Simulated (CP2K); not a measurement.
# SOS-MP2/def2-TZVP (density fitting with def2-TZVP-RIFIT, minimax 0, ngrids 4, quadrature points 10) run of BH (SMILES [BH])

What is the vertical electron affinity of BH at SOS-MP2/def2-TZVP (density fitting with def2-TZVP-RIFIT, minimax 0, ngrids 4, quadrature points 10)? 

Program for the calculation: CP2K 2026.2.

2 further runs of the same task are left out: 1 that didn't finish, 1 set aside as unsound or not needed.

### 1 The system as given

BH has 2 atoms, charge 0, and is taken as a singlet. SMILES: `[BH]`. The bond length is the measured one.

Bond lengths: B1–H2 1.232 Å.

### 2 The energy at SOS-MP2/def2-TZVP (density fitting with def2-TZVP-RIFIT, minimax 0, ngrids 4, quadrature points 10)

run.inp reads:

```
&GLOBAL
  PROJECT_NAME run
  RUN_TYPE ENERGY
  PRINT_LEVEL MEDIUM
&END GLOBAL

&FORCE_EVAL
  METHOD QUICKSTEP
  &DFT
    BASIS_SET_FILE_NAME ./def2_tzvp.basis
    BASIS_SET_FILE_NAME ./def2_tzvp_rifit.basis
    POTENTIAL_FILE_NAME POTENTIAL
    SORT_BASIS EXP
    # Quickstep
    &QS
      METHOD GAPW
      EPS_DEFAULT 1.0E-10
    &END QS
    # plane-wave cutoff in Ry
    &MGRID
      CUTOFF 250
      REL_CUTOFF 40
      NGRIDS 4
    &END MGRID
    # no periodic images
    &POISSON
      PERIODIC NONE
      POISSON_SOLVER WAVELET
    &END POISSON
    &SCF
      SCF_GUESS ATOMIC
      EPS_SCF 1.0E-06
      MAX_SCF 150
      ADDED_MOS 3
      &DIAGONALIZATION
        ALGORITHM STANDARD
      &END DIAGONALIZATION
      &MIXING
        METHOD DIRECT_P_MIXING
        ALPHA 0.4
      &END MIXING
    &END SCF
    &XC
      &XC_FUNCTIONAL NONE
      &END XC_FUNCTIONAL
      # exact exchange
      &HF
        FRACTION 1
        &SCREENING
          EPS_SCHWARZ 1.0E-09
        &END SCREENING
        &MEMORY
          MAX_MEMORY 1050
        &END MEMORY
      &END HF
      # correlation from orbitals
      &WF_CORRELATION
        &RI_SOS_MP2
          QUADRATURE_POINTS 10
        &END RI_SOS_MP2
        SCALE_S 1.3
        MEMORY 900
        &INTEGRALS
          ERI_METHOD OS
        &END INTEGRALS
        &LOW_SCALING
        &END LOW_SCALING
      &END WF_CORRELATION
    &END XC
    &PRINT
      &MOMENTS
        PERIODIC F
        REFERENCE COM
        MAX_MOMENT 1
      &END MOMENTS
      &MO ON
        ENERGIES T
        OCCUPATION_NUMBERS T
        NDIGITS 6
        &EACH
          QS_SCF 0
        &END EACH
        ADD_LAST NUMERIC
      &END MO
      &HIRSHFELD OFF
      &END HIRSHFELD
    &END PRINT
  &END DFT
  &SUBSYS
    &CELL
      ABC 11.2 11.2 11.2
      PERIODIC NONE
    &END CELL
    &COORD
      B      0.000000     0.000000     0.000000
      H      0.000000     0.000000     1.232400
    &END COORD
    &TOPOLOGY
      &CENTER_COORDINATES
      &END CENTER_COORDINATES
    &END TOPOLOGY
    &KIND B
      BASIS_SET ORB def2-TZVP
      BASIS_SET RI_AUX def2-TZVP-RIFIT
      POTENTIAL ALL
    &END KIND
    &KIND H
      BASIS_SET ORB def2-TZVP
      BASIS_SET RI_AUX def2-TZVP-RIFIT
      POTENTIAL ALL
    &END KIND
  &END SUBSYS
&END FORCE_EVAL
```

Started as:

```sh
$ OMP_NUM_THREADS=1 cp2k.psmp run.inp > run.out
```

Output:

```text
CP2K| version string:                                       CP2K version 2026.2
[...]
 GLOBAL| Method name                                                        CP2K
[...]
 GLOBAL| Run type                                                         ENERGY
[...]
 DFT| Spin restricted Kohn-Sham (RKS) calculation                            RKS
 DFT| Multiplicity                                                             1
[...]
 DFT| Charge                                                                   0
[...]
 QS| Method:                                                                GAPW
[...]
 QS| Density cutoff [a.u.]:                                                125.0
[...]
 QS| Relative density cutoff [a.u.]:                                        20.0
[...]
                             - Atoms:                                          2
[...]
                             - Spherical basis functions:                     37
[...]
 Number of electrons:                                                          6
[...]
     1 P_Mix/Diag. 0.40E+00    1.2     0.18587400       -24.9824367250 -2.50E+01
[...]
    12 DIIS/Diag.  0.43E-06    0.4     0.00000081       -25.1302862733 -4.72E-12
  *** SCF run converged in    12 steps ***
[...]
  Overlap energy of the core charge distribution:               0.00000234564938
  Self energy of the core charge distribution:                -17.66281176767632
  Core Hamiltonian energy:                                     -6.28148917028843
  Hartree energy:                                               8.87969448755380
  Exchange-correlation energy:                                  0.00000000000000
  Hartree-Fock Exchange energy:                                -4.13211397012334
[...]
                     Mulliken Population Analysis
 #  Atom  Element  Kind  Atomic population                           Net charge
       1     B        1          5.026570                             -0.026570
       2     H        2          0.973430                              0.026570
 # Total charge                              6.000000                  0.000000
[...]
  Dipole moment [Debye]
    X= -0.5613260E-08 Y= -0.5613259E-08 Z=  0.1759897E+01  Total=      1.7598974
[...]
 ENERGY| Total FORCE_EVAL ( QS ) energy [hartree]            -25.234709853668427
[...]
```

Wall time 6.6 s (1 thread of Arm Neoverse V2, shared host); peak memory 0.57 GiB.

### 3 The doublet anion, same level

run.inp reads:

```
&GLOBAL
   PROJECT_NAME run
   RUN_TYPE ENERGY
   PRINT_LEVEL MEDIUM
&END GLOBAL
&FORCE_EVAL
   METHOD QUICKSTEP
   &DFT
      BASIS_SET_FILE_NAME ./def2_tzvp.basis
      BASIS_SET_FILE_NAME ./def2_tzvp_rifit.basis
      POTENTIAL_FILE_NAME POTENTIAL
      SORT_BASIS EXP
      CHARGE -1
      MULTIPLICITY 2
      UNRESTRICTED_KOHN_SHAM T
      ! Quickstep
      &QS
         METHOD GAPW
         EPS_DEFAULT 1.0E-10
      &END QS
      &MGRID
         CUTOFF 250
         REL_CUTOFF 40
         NGRIDS 4
      &END MGRID
      ! cluster boundary conditions
      &POISSON
         PERIODIC NONE
         POISSON_SOLVER WAVELET
      &END POISSON
      &SCF
         SCF_GUESS ATOMIC
         EPS_SCF 1.0E-06
         MAX_SCF 60
         ADDED_MOS 3
         &DIAGONALIZATION
            ALGORITHM STANDARD
         &END DIAGONALIZATION
         &MIXING
            METHOD DIRECT_P_MIXING
            ALPHA 0.4
         &END MIXING
      &END SCF
      ! functional
      &XC
         &XC_FUNCTIONAL NONE
         &END XC_FUNCTIONAL
         ! exact exchange
         &HF
            FRACTION 1
            &SCREENING
               EPS_SCHWARZ 1.0E-09
               SCREEN_ON_INITIAL_P F
            &END SCREENING
            &INTERACTION_POTENTIAL
               POTENTIAL_TYPE COULOMB
            &END INTERACTION_POTENTIAL
            &MEMORY
               MAX_MEMORY 1050
            &END MEMORY
         &END HF
         &WF_CORRELATION
            &RI_SOS_MP2
               QUADRATURE_POINTS 10
            &END RI_SOS_MP2
            SCALE_S 1.3
            MEMORY 900
            &INTEGRALS
               ERI_METHOD OS
            &END INTEGRALS
            &LOW_SCALING
            &END LOW_SCALING
         &END WF_CORRELATION
      &END XC
      ! extra output
      &PRINT
         &MOMENTS
            PERIODIC F
            REFERENCE COM
            MAX_MOMENT 1
         &END MOMENTS
         &MO ON
            ENERGIES T
            OCCUPATION_NUMBERS T
            NDIGITS 6
            &EACH
               QS_SCF 0
            &END EACH
            ADD_LAST NUMERIC
         &END MO
         &HIRSHFELD OFF
         &END HIRSHFELD
      &END PRINT
   &END DFT
   &SUBSYS
      ! box in angstrom
      &CELL
         ABC [angstrom] 11.2 11.2 11.2
         PERIODIC NONE
      &END CELL
      &COORD
         B      0.000000     0.000000     0.000000
         H      0.000000     0.000000     1.232400
      &END COORD
      &TOPOLOGY
         &CENTER_COORDINATES
         &END CENTER_COORDINATES
      &END TOPOLOGY
      &KIND B
         BASIS_SET ORB def2-TZVP
         BASIS_SET RI_AUX def2-TZVP-RIFIT
         POTENTIAL ALL
      &END KIND
      &KIND H
         BASIS_SET ORB def2-TZVP
         BASIS_SET RI_AUX def2-TZVP-RIFIT
         POTENTIAL ALL
      &END KIND
   &END SUBSYS
&END FORCE_EVAL
```

Started as:

```sh
$ OMP_NUM_THREADS=1 cp2k.psmp -i run.inp -o run.out
```

Output:

```text
CP2K| version string:                                       CP2K version 2026.2
[...]
 GLOBAL| Method name                                                        CP2K
[...]
 GLOBAL| Run type                                                         ENERGY
[...]
 DFT| Spin unrestricted (spin-polarized) Kohn-Sham calculation               UKS
 DFT| Multiplicity                                                             2
[...]
 DFT| Charge                                                                  -1
[...]
 QS| Method:                                                                GAPW
[...]
 QS| Density cutoff [a.u.]:                                                125.0
[...]
 QS| Relative density cutoff [a.u.]:                                        20.0
[...]
                             - Atoms:                                          2
[...]
                             - Spherical basis functions:                     37
[...]
 Number of electrons:                                                          4
[...]
     1 P_Mix/Diag. 0.40E+00    1.3     0.45377531       -27.7088106529 -2.77E+01
[...]
    18 DIIS/Diag.  0.19E-06    0.5     0.00000053       -25.1093223164 -4.70E-12
  *** SCF run converged in    18 steps ***
[...]
  Overlap energy of the core charge distribution:               0.00000234564938
  Self energy of the core charge distribution:                -17.66281176767632
  Core Hamiltonian energy:                                     -6.12766124480005
  Hartree energy:                                               8.91135871670633
  Exchange-correlation energy:                                  0.00000000000000
  Hartree-Fock Exchange energy:                                -4.30317716536786
[...]
  Ideal and single determinant S**2 :                    0.750000       0.762514
[...]
                     Mulliken Population Analysis
 #  Atom  Element  Kind  Atomic population (alpha,beta) Net charge  Spin moment
       1     B        1         3.479830     2.410292    -0.890122     1.069538
       2     H        2         0.520170     0.589708    -0.109878    -0.069538
 # Total charge and spin        4.000000     3.000000    -1.000000     1.000000
[...]
  Dipole moment [Debye]
    X= -0.2809752E-06 Y= -0.2809752E-06 Z=  0.2211242E+01  Total=      2.2112418
[...]
 ENERGY| Total FORCE_EVAL ( QS ) energy [hartree]            -25.222966335492060
[...]
```

Run time: 11 s. Hardware: 1 thread of Arm Neoverse V2, shared host; peak memory 0.59 GiB.

### 4 Summary of results

Level: SOS-MP2/def2-TZVP (density fitting with def2-TZVP-RIFIT, minimax 0, ngrids 4, quadrature points 10).

| quantity | value |
| --- | --- |
| singlet BH: total energy | -25.23471 Eh |
| singlet BH: dipole moment (of the density that the program reports) | 1.76 D |
| singlet BH: HOMO energy (Hartree–Fock orbitals) | -9.47 eV |
| singlet BH: LUMO energy (Hartree–Fock orbitals) | 1.19 eV |
| singlet BH: HOMO–LUMO gap (Hartree–Fock orbitals) | 10.66 eV |
| singlet BH: correlation energy | -104.4 mEh |
| doublet anion: total energy | -25.22297 Eh |
| doublet anion: HOMO energy (Hartree–Fock orbitals) (highest over α and β) | -0.26 eV |
| doublet anion: LUMO energy (Hartree–Fock orbitals) (lowest over α and β) | 7.31 eV |
| doublet anion: correlation energy | -113.6 mEh |
| doublet anion: ⟨S²⟩ of the reference determinant | 0.763 |
| vertical electron affinity (to the doublet anion) | -0.320 eV |

In words: The anion lies 0.32 eV (30.8 kJ/mol) above the neutral: the electron isn't bound at this level, and such a value depends on the basis. Without diffuse functions anions come out too high.
